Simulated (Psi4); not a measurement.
# PBE/6-31G(d) (spherical functions) run of C3H4O2 (methylglyoxal), part 2 of 2

Psi4 1.11. Earlier steps stand in the parts before.

## Step 3: The distorted shape: energy and forces at PBE/6-31G(d) (spherical functions)

Input file calc.dat:

```
memory 2200 MB

molecule geom {
  C
  C 1 1.491446
  O 2 1.20463 1 125.32286
  C 2 1.529641 3 117.4754 1 -179.94701
  O 4 1.197383 2 123.30322 3 -179.95449
  H 1 1.093082 2 109.80094 3 122.89595
  H 1 1.6316 6 110.63693 2 121.75011
  H 1 1.093327 6 106.04361 2 -118.39683
  H 4 1.108662 5 123.48205 2 -179.99386
  units angstrom
  symmetry c1
}

set {
  basis 6-31G*
  puream true
  e_convergence 1e-09
  d_convergence 1e-08
  scf_type pk
  dft_radial_points 99
  dft_spherical_points 590
}

gradient("pbe")
```

Launch:

```sh
psi4 calc.dat calc.out -n 1
```

calc.out:

```text
Psi4 1.11 release

gradient() will perform analytic gradient computation.

   => Loading Basis Set <=

    Name: 6-31G*
    Role: ORBITAL
    Keyword: BASIS

         ---------------------------------------------------------
                                   SCF
                              RKS Reference
                        1 Threads,   2098 MiB Core
         ---------------------------------------------------------

  ==> Geometry <==

    Molecular point group: c1
    Full point group: C1

    Geometry (in Angstrom), charge = 0, multiplicity = 1:

       Center              X                  Y                   Z               Mass
    ------------   -----------------  -----------------  -----------------  -----------------
         C           -0.000332357180    -0.553748228226    -1.482965477809    12.000000000000
         C           -0.000332357180    -0.553748228226     0.008480522191    12.000000000000
         O           -0.000332357180    -1.536614241717     0.704977353788    15.994914619570
         C            0.000922766957     0.806717952541     0.707717094843    12.000000000000
         O            0.000240321377     1.848918355972     0.118188552663    15.994914619570
         H           -0.863882047120     0.004820536683    -1.853250674107     1.007825032230
         H           -0.022679353818    -2.085642919453    -2.044140875285     1.007825032230
         H            0.882523161982    -0.023984286868    -1.850770083069     1.007825032230
         H            0.002426325898     0.729631860921     1.813694899337     1.007825032230

  Running in c1 symmetry.

  Rotational constants: A =      0.30469  B =      0.14621  C =      0.10061 [cm^-1]
  Rotational constants: A =   9134.44135  B =   4383.23757  C =   3016.29290 [MHz]
  Nuclear repulsion =  158.852326197598444

  Charge       = 0
  Multiplicity = 1
  Electrons    = 38
  Nalpha       = 19
  Nbeta        = 19

  ==> Algorithm <==

  SCF Algorithm Type is PK.
  DIIS enabled.
  MOM disabled.
  Fractional occupation disabled.
  Guess Type is SAD.
  Energy threshold   = 1.00e-09
  Density threshold  = 1.00e-08
  Integral threshold = 1.00e-12

  ==> Primary Basis <==

  Basis Set: 6-31G*
    Blend: 6-31G*
    Number of shells: 38
    Number of basis functions: 78
    Number of Cartesian functions: 83
    Spherical Harmonics?: true
    Max angular momentum: 2

  ==> DFT Potential <==

   => LibXC <=

    Version 7.1.2

   => Composite Functional: PBE <=

    PBE GGA Exchange-Correlation Functional

    Deriv               =              1
    GGA                 =           TRUE
    Meta                =          FALSE

    Exchange Hybrid     =          FALSE
    MP2 Hybrid          =          FALSE

   => Exchange Functionals <=

    1.0000     XC_GGA_X_PBE

   => Correlation Functionals <=

    1.0000     XC_GGA_C_PBE

   => LibXC Density Thresholds  <==

    XC_GGA_C_PBE:  1.00E-12
    XC_GGA_X_PBE:  1.00E-15

   => Molecular Quadrature <=

    Radial Scheme          =       TREUTLER
    Pruning Scheme         =           NONE
    Nuclear Scheme         =       TREUTLER

    Blocking Scheme        =         OCTREE
    BS radius alpha        =              1
    Pruning alpha          =              1
    Radial Points          =             99
    Spherical Points       =            590
    Total Points           =         493434
    Total Blocks           =           3543
    Max Points             =            256
    Max Functions          =             77
    Weights Tolerance      =       1.00E-15

  ==> Integral Setup <==

  Using in-core PK algorithm.
   Calculation information:
      Number of atoms:                   9
      Number of AO shells:              38
      Number of primitives:             91
      Number of atomic orbitals:        83
      Number of basis functions:        78

      Integral cutoff                 1.00e-12
      Number of threads:                 1

  Performing in-core PK
  Using 9495642 doubles for integral storage.
  We computed 258369 shell quartets total.
  Whereas there are 274911 unique shell quartets.

  ==> DiskJK: Disk-Based J/K Matrices <==

    J tasked:                  Yes
    K tasked:                   No
    wK tasked:                  No
    Memory [MiB]:              620
    Schwarz Cutoff:          1E-12

  Cached 100.0% of DFT collocation blocks in 0.931 [GiB].

  Minimum eigenvalue in the overlap matrix is 5.1867266875E-03.
  Reciprocal condition number of the overlap matrix is 1.1107946508E-03.
    Using symmetric orthogonalization.

  ==> Pre-Iterations <==

  SCF Guess: Superposition of Atomic Densities via on-the-fly atomic UHF (no occupation information).

   -------------------------
    Irrep   Nso     Nmo
   -------------------------
     A         78      78
   -------------------------
    Total      78      78
   -------------------------

  ==> Iterations <==

                        Total Energy        Delta E     RMS |[F,P]|

   @RKS iter SAD:  -266.18993003072222   -2.66190e+02   0.00000e+00
   @RKS iter   1:  -266.41611017948998   -2.26180e-01   1.06652e-02 DIIS/ADIIS
   @RKS iter   2:  -265.75896314915809    6.57147e-01   1.78337e-02 DIIS/ADIIS
   @RKS iter   3:  -266.69878404329853   -9.39821e-01   4.69699e-03 DIIS/ADIIS
   @RKS iter   4:  -266.74483347790851   -4.60494e-02   2.33183e-03 DIIS/ADIIS
   @RKS iter   5:  -266.76065828629885   -1.58248e-02   5.95181e-04 DIIS/ADIIS
   @RKS iter   6:  -266.76177993993497   -1.12165e-03   1.92756e-04 DIIS/ADIIS
   @RKS iter   7:  -266.76183175558128   -5.18156e-05   1.30006e-04 DIIS/ADIIS
   @RKS iter   8:  -266.76187669185504   -4.49363e-05   1.04751e-05 DIIS
   @RKS iter   9:  -266.76187702272716   -3.30872e-07   3.34361e-06 DIIS
   @RKS iter  10:  -266.76187707177530   -4.90481e-08   3.89091e-07 DIIS
   @RKS iter  11:  -266.76187707219930   -4.23995e-10   9.61110e-08 DIIS
   @RKS iter  12:  -266.76187707221897   -1.96678e-11   5.03597e-08 DIIS
   @RKS iter  13:  -266.76187707222778   -8.81073e-12   5.20965e-09 DIIS
  Energy and wave function converged.

  ==> Post-Iterations <==

   Electrons on quadrature grid:
      Ntotal   =   38.0000003270 ; deviation = 3.270e-07

    Orbital Energies [Eh]
    ---------------------

    Doubly Occupied:

       1A    -18.801673     2A    -18.787906     3A     -9.995681
       4A     -9.994611     5A     -9.939369     6A     -0.996264
       7A     -0.978129     8A     -0.691643     9A     -0.604821
      10A     -0.488752    11A     -0.438198    12A     -0.425167
      13A     -0.418572    14A     -0.381322    15A     -0.371812
      16A     -0.338049    17A     -0.303172    18A     -0.263784
      19A     -0.205499

    Virtual:

      20A     -0.130179    21A     -0.046633    22A     -0.009224
      23A      0.090158    24A      0.107604    25A      0.137430
      26A      0.189050    27A      0.210324    28A      0.276678
      29A      0.288403    30A      0.465080    31A      0.501627
      32A      0.512661    33A      0.533119    34A      0.593550
      35A      0.595966    36A      0.619333    37A      0.638813
      38A      0.680655    39A      0.747918    40A      0.780111
      41A      0.780994    42A      0.785453    43A      0.821320
      44A      0.906224    45A      0.915037    46A      0.927820
      47A      0.935738    48A      1.013725    49A      1.037616
      50A      1.081932    51A      1.174517    52A      1.259713
      53A      1.332264    54A      1.433650    55A      1.517013
      56A      1.583398    57A      1.622459    58A      1.628961
      59A      1.648621    60A      1.709552    61A      1.734855
      62A      1.835600    63A      1.854139    64A      1.906013
      65A      1.916495    66A      1.970691    67A      2.039657
      68A      2.099115    69A      2.246627    70A      2.255222
      71A      2.368980    72A      2.409835    73A      2.482161
      74A      2.517919    75A      2.782523    76A      2.860193
      77A      2.913246    78A      2.953262

    Final Occupation by Irrep:
              A
    DOCC [    19 ]
    NA   [    19 ]
    NB   [    19 ]

  @RKS Final Energy:  -266.76187707222778

   => Energetics <=

    Nuclear Repulsion Energy =            158.8523261975984440
    One-Electron Energy =                -677.7337484344121776
    Two-Electron Energy =                 286.5982226033535198
    DFT Exchange-Correlation Energy =     -34.4786774387676189
    Empirical Dispersion Energy =           0.0000000000000000
    VV10 Nonlocal Energy =                  0.0000000000000000
    Total Energy =                       -266.7618770722277759

Computation Completed

Properties will be evaluated at   0.000000,   0.000000,   0.000000 [a0]

Properties computed using the SCF density matrix

 Multipole Moments:

 ------------------------------------------------------------------------------------
     Multipole            Electronic (a.u.)      Nuclear  (a.u.)        Total (a.u.)
 ------------------------------------------------------------------------------------

 L = 1.  Multiply by 2.5417464519 to convert [e a0] to [Debye]
 Dipole X            :          0.0055055           -0.0015116            0.0039940
 Dipole Y            :          1.3893231           -1.2876838            0.1016393
 Dipole Z            :          3.3859613           -3.6844872           -0.2985259
 Magnitude           :                                                    0.3153795

 ------------------------------------------------------------------------------------

	total time  =         11 seconds =       0.18 minutes

         ------------------------------------------------------------
                                   SCF GRAD
         ------------------------------------------------------------

  ==> Geometry <==

    Molecular point group: c1
    Full point group: C1

    Geometry (in Angstrom), charge = 0, multiplicity = 1:

       Center              X                  Y                   Z               Mass
    ------------   -----------------  -----------------  -----------------  -----------------
         C           -0.000332357180    -0.553748228226    -1.482965477809    12.000000000000
         C           -0.000332357180    -0.553748228226     0.008480522191    12.000000000000
         O           -0.000332357180    -1.536614241717     0.704977353788    15.994914619570
         C            0.000922766957     0.806717952541     0.707717094843    12.000000000000
         O            0.000240321377     1.848918355972     0.118188552663    15.994914619570
         H           -0.863882047120     0.004820536683    -1.853250674107     1.007825032230
         H           -0.022679353818    -2.085642919453    -2.044140875285     1.007825032230
         H            0.882523161982    -0.023984286868    -1.850770083069     1.007825032230
         H            0.002426325898     0.729631860921     1.813694899337     1.007825032230

  Nuclear repulsion =  158.852326197598444

  ==> Basis Set <==

  Basis Set: 6-31G*
    Blend: 6-31G*
    Number of shells: 38
    Number of basis functions: 78
    Number of Cartesian functions: 83
    Spherical Harmonics?: true
    Max angular momentum: 2

  ==> DirectJKGrad: Integral-Direct SCF Gradients <==

    Gradient:                    1
    J tasked:                  Yes
    K tasked:                   No
    wK tasked:                  No
    Integrals threads:           1
    Schwarz Cutoff:          1E-12

  ==> DFT Potential <==

   => LibXC <=

    Version 7.1.2

   => Composite Functional: PBE <=

    PBE GGA Exchange-Correlation Functional

    Deriv               =              1
    GGA                 =           TRUE
    Meta                =          FALSE

    Exchange Hybrid     =          FALSE
    MP2 Hybrid          =          FALSE

   => Exchange Functionals <=

    1.0000     XC_GGA_X_PBE

   => Correlation Functionals <=

    1.0000     XC_GGA_C_PBE

   => LibXC Density Thresholds  <==

    XC_GGA_C_PBE:  1.00E-12
    XC_GGA_X_PBE:  1.00E-15

   => Molecular Quadrature <=

    Radial Scheme          =       TREUTLER
    Pruning Scheme         =           NONE
    Nuclear Scheme         =       TREUTLER

    Blocking Scheme        =         OCTREE
    BS radius alpha        =              1
    Pruning alpha          =              1
    Radial Points          =             99
    Spherical Points       =            590
    Total Points           =         493434
    Total Blocks           =           3543
    Max Points             =            256
    Max Functions          =             77
    Weights Tolerance      =       1.00E-15

  -Total Gradient:
     Atom            X                  Y                   Z
    ------   -----------------  -----------------  -----------------
       1        0.000990988883     0.066306440072     0.025035868691
       2        0.000182641433    -0.006153209141     0.015770029282
       3       -0.000019722550     0.029318498134    -0.024280040044
       4       -0.000039485974     0.021356641208    -0.009120580151
       5        0.000036202223    -0.035680810597     0.018179880350
       6        0.007254648467     0.003308583451     0.006726656754
       7       -0.001256076190    -0.084755466313    -0.030608379734
       8       -0.007134299276     0.003601654977     0.006732708438
       9       -0.000014633094     0.002686515686    -0.008435747865

	total time  =          3 seconds =       0.05 minutes

    Psi4 run time: 0:00:14.76
```

Wall time 16 s (1 thread of AMD EPYC 9R45 (Zen 5), shared host); peak memory 1.3 GiB.

## Step 4: Results

What follows sums up all 2 parts.

At PBE/6-31G* (spherical functions):

| quantity | value |
| --- | --- |
| first shape: total energy | -266.83395 Eh |
| first shape: dipole moment | 1.00 D |
| first shape: HOMO energy | -5.49 eV |
| first shape: LUMO energy | -3.44 eV |
| first shape: HOMO–LUMO gap | 2.05 eV |
| distorted shape: total energy | -266.76188 Eh |
| distorted shape: dipole moment | 0.80 D |
| distorted shape: HOMO energy | -5.59 eV |
| distorted shape: LUMO energy | -3.54 eV |
| distorted shape: HOMO–LUMO gap | 2.05 eV |
| distorted shape: largest force on an atom | 4.634 eV/Å |
| energy change with the C1–H7 bond stretched from 1.088 to 1.632 Å | 1.961 eV |

**Reading.** One bond (distorted shape) is far stretched, which a spin-restricted single reference describes badly; a broken-symmetry solution may lie lower. With the C1–H7 bond stretched from 1.088 to 1.632 Å the energy rises by 1.96 eV (189 kJ/mol). The first shape isn't relaxed at this level, so the change isn't measured from a minimum. A restricted reference can't describe the breaking bond well at this length.
